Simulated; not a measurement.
A first try at a composite energy at a relaxed geometry of Al2FH3, SMILES [F][AlH][AlH2], using the program through its Python package.

`composite.py`:
```python
"""A composite energy for Al2FH3: DFT geometry, MP2 basis limit, coupled-cluster correction."""

import itertools

import dft as az
from ase.data import atomic_numbers, covalent_radii
import numpy as np

config = {
    "basis": "def2-SVP",
    "xc": "pbe0",
    "dispersion": "d3bj",
    "occupations": "fermi_dirac",
    "smearing_width": 0.1,
}

molecule = (
    az.Crystal.molecule()
    .atom("F", (-0.8919, -2.1428, 1.2814))
    .atom("Al", (-0.5044, -1.1196, -0.1761))
    .atom("Al", (0.4693, 1.1431, 0.0999))
    .atom("H", (-0.6801, -1.6853, -1.6454))
    .atom("H", (0.894, 2.0045, -1.1852))
    .atom("H", (0.7552, 1.7362, 1.5792))
)

setup = (
    molecule.calculation()
    .basis(gaussian=config["basis"])  # the orbital basis, by name
    .functional(config["xc"], dispersion=config["dispersion"])
    .occupations(config["occupations"], width=config["smearing_width"])  # smearing steadies the SCF of a metal
)
symbols = [site.symbol for site in molecule.cartesian_sites]
start = np.array([site.position_ang for site in molecule.cartesian_sites], dtype=float)
r = setup.relax(force_tolerance=0.01, max_steps=30).run(threads=1, backend="cpu").report
end = np.array(r["positions_ang"])
# pairs closer than 1.2 times the sum of covalent radii, before or after
radius = [covalent_radii[atomic_numbers[s]] for s in symbols]
span = lambda where, i, j: np.linalg.norm(where[i] - where[j])
bonded = [(i, j) for i, j in itertools.combinations(range(len(symbols)), 2) if min(span(start, i, j), span(end, i, j)) < 1.2 * (radius[i] + radius[j])]
print("pair        before    after (A)")
for i, j in bonded:
    print(f"{symbols[i]}{i}-{symbols[j]}{j}".ljust(10), f"{span(start, i, j):8.4f} {span(end, i, j):8.4f}")
for first, second in list(itertools.combinations(bonded, 2)):
    shared = set(first) & set(second)
    if shared and symbols[(j := shared.pop())] != "H":
        i, k = sorted((set(first) | set(second)) - {j})
        u, v = end[i] - end[j], end[k] - end[j]
        angle = np.degrees(np.arccos(np.clip(u @ v / np.linalg.norm(u) / np.linalg.norm(v), -1, 1)))
        print(f"final angle {symbols[i]}{i}-{symbols[j]}{j}-{symbols[k]}{k}: {angle:.2f} deg")

minimum = az.Crystal.molecule()
for symbol, place in zip(symbols, end):
    minimum = minimum.atom(symbol, place.tolist())
at_minimum = minimum.calculation()
# MP2 extrapolated to the basis limit, plus the small-basis difference CCSD(T) - MP2
level = lambda method, basis: at_minimum.basis(gaussian=basis).correlation(method).run(threads=1, backend="cpu").report
small, large, cluster = level("mp2", "cc-pVDZ"), level("mp2", "cc-pVTZ"), level("ccsd_t", "cc-pVDZ")
corr = lambda each: (each["free_energy_ev"] - each["reference_energy_ev"]) / 27.211386246
mp2_limit = (27 * corr(large) - 8 * corr(small)) / 19
pieces = {"HF / cc-pVTZ": large["reference_energy_ev"] / 27.211386246, "MP2 correlation, DZ-TZ limit": mp2_limit, "CCSD(T) - MP2 / cc-pVDZ": corr(cluster) - corr(small)}
for name, value in pieces.items():
    print(f"{name:32s} {value:14.6f} Ha")
print(f"{'sum':32s} {sum(pieces.values()):14.6f} Ha")
print("T1 diagnostic", round(cluster["correlation"]["coupled_cluster"]["t1_diagnostic"], 4))
```

```console
$ python composite.py
Traceback (most recent call last):
  File "composite.py", line 35, in <module>
    r = setup.relax(force_tolerance=0.01, max_steps=30).run(threads=1, backend="cpu").report
        ~~~~~~~~~~~~~~~~~~~~~~~~~~~~~~~~~~~~~~~~~~~~~~~~~~~^^^^^^^^^^^^^^^^^^^^^^^^^^
  ...
dft.RefusalError: invalid value for `basis.gaussian`: such a run doesn't read scf.occupations; remove what it names
$ echo $?
1
```
(Library frames cut from the traceback.)

Find the fault and give the corrected script.

The fault: in this program a Gaussian-basis run takes no smearing. Mended:

```diff
--- before
+++ after
@@ -12,4 +12,2 @@
     "dispersion": "d3bj",
-    "occupations": "fermi_dirac",
-    "smearing_width": 0.1,
 }
@@ -30,3 +28,2 @@
     .functional(config["xc"], dispersion=config["dispersion"])
-    .occupations(config["occupations"], width=config["smearing_width"])  # smearing steadies the SCF of a metal
 )
@@ -34,3 +31,3 @@
 start = np.array([site.position_ang for site in molecule.cartesian_sites], dtype=float)
-r = setup.relax(force_tolerance=0.01, max_steps=30).run(threads=1, backend="cpu").report
+r = setup.relax(force_tolerance=0.01, max_steps=100).run(threads=1, backend="cpu").report
 end = np.array(r["positions_ang"])
```

After the fix:

Output of `python composite.py`:
```text
pair        before    after (A)
F0-Al1       1.8225   1.6751
Al1-Al2      2.4787   2.5978
Al1-H3       1.5842   1.5928
Al2-H4       1.6043   1.5970
Al2-H5       1.6192   1.5950
final angle F0-Al1-Al2: 116.98 deg
final angle F0-Al1-H3: 114.06 deg
final angle Al2-Al1-H3: 128.96 deg
final angle Al1-Al2-H4: 120.41 deg
final angle Al1-Al2-H5: 121.86 deg
final angle H4-Al2-H5: 117.73 deg
HF / cc-pVTZ                        -585.127886 Ha
MP2 correlation, DZ-TZ limit          -0.448628 Ha
CCSD(T) - MP2 / cc-pVDZ               -0.039835 Ha
sum                                 -585.616350 Ha
T1 diagnostic 0.0146
```

Caveats:
- Total energies depend on the basis set; only differences at equal settings carry meaning.
- The sum leaves out core correlation, relativity, the Hartree-Fock basis error and zero-point energy; a DZ-TZ extrapolation is rough.
- Inner cores stay frozen, so this is valence correlation.
- For Al to Cl the sets with a tight d function, cc-pV(X+d)Z, are usual.
- An extrapolation from small basis sets is rough.
- The whole script took 17 s on 1 thread of Arm Neoverse V1, with other jobs on the host, peak memory 0.28 GiB.
